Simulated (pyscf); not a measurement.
## Four-centre exchange: HO–SiH₂–NH–Ti(Cl)(Cl)–Cl + H₂ → H₂N–SiH₂–OH + Cl–TiH(Cl)–Cl

Gas phase, singlet surface, charge 0. Bonds broken: N1–Ti2, H6–H11. Bonds formed: N1–H6, Ti2–H11. Single points on ωB97X-D3(BJ)/def2-SVP structures (PySCF, gas phase).

Transition state (Å):

```xyz
13

N     -1.3961     0.6620     0.5741
Ti    -0.1493    -0.8565    -0.1936
Cl     1.6588     0.4241    -0.4675
Cl    -1.0823    -0.8504    -2.1501
Cl     0.6758    -2.8737     0.1003
H     -1.8667    -0.6050     0.6113
H     -1.8025     1.3085    -0.0954
O      0.1864    -0.5224     1.9800
Si    -0.5524     1.0225     2.0298
H      1.0492    -0.7577     2.3396
H     -1.7115    -1.5835     0.5130
H     -1.3765     1.1282     3.2607
H      0.4379     2.1252     1.9822
```

One imaginary mode, 1376i cm⁻¹; descent along it reached the two sides named, in the forms told below.

| bond | change | reactant side (Å) | saddle | product side |
|---|---|---|---|---|
| N1–Ti2 | breaks | 1.856 | 2.109 | 2.273 |
| H6–H11 | breaks | 0.760 | 0.996 | 2.444 |
| N1–H6 | forms | 3.4 | 1.352 | 1.019 |
| Ti2–H11 | forms | 3.5 | 1.862 | 1.655 |

Electronic energies relative to the separated reactants (eV):

| level | barrier | reaction energy | reverse barrier |
|---|---|---|---|
| ωB97X-D3(BJ)/def2-TZVP | 1.30 | +1.28 | 0.02 |
| PBE/def2-TZVP | 1.19 | +0.98 | 0.21 |
| r²SCAN/def2-TZVP | 1.21 | +1.18 | 0.03 |
| B3LYP-D3(BJ)/def2-TZVP | 1.31 | +1.12 | 0.19 |
| PBE0-D3(BJ)/def2-TZVP | 1.17 | +1.09 | 0.08 |
| M06-2X/def2-TZVP | 1.35 | +1.16 | 0.20 |
| ωB97M-D3(BJ)/def2-TZVP | 1.31 | +0.95 | 0.36 |
| HF/def2-TZVP | 1.88 | +0.58 | 1.30 |

With ωB97M-D3(BJ)/def2-TZVP energies and thermal terms (ideal gas, 1 atm, RRHO with modes under 100 cm⁻¹ raised to 100, one conformer, R ln 2 for chiral ones without a mode under 150 cm⁻¹), in eV:

```tsv
T (K)	ΔH‡	ΔG‡	ΔH	ΔG
298	1.35	1.74	+1.04	+0.81
600	1.31	2.15	+0.99	+0.59
900	1.30	2.57	+0.95	+0.41
1200	1.30	3.00	+0.92	+0.23
```

On the reactant side the descent ends in an adduct with a O–Ti, Si–Ti contact (not fully relaxed), 0.05 eV under the separated species and 1.35 eV under the saddle at ωB97X-D3(BJ)/def2-TZVP. On the product side the descent ends in an adduct with a N–Ti, O–Ti, Si–Ti contact, 1.23 eV under the separated species and 1.25 eV under the saddle at ωB97X-D3(BJ)/def2-TZVP. What is counted as broken (N–Ti) persists as a longer contact in the product adduct; parting that adduct is a step of its own. At the saddle there is also a short H–Ti contact that neither side keeps. HO–SiH₂–NH–Ti(Cl)(Cl)–Cl is closed into a ring by a dative O–Ti contact, which also holds Si close to Ti without a dative bond between them. One saddle was located; it need not be the lowest between these sides.
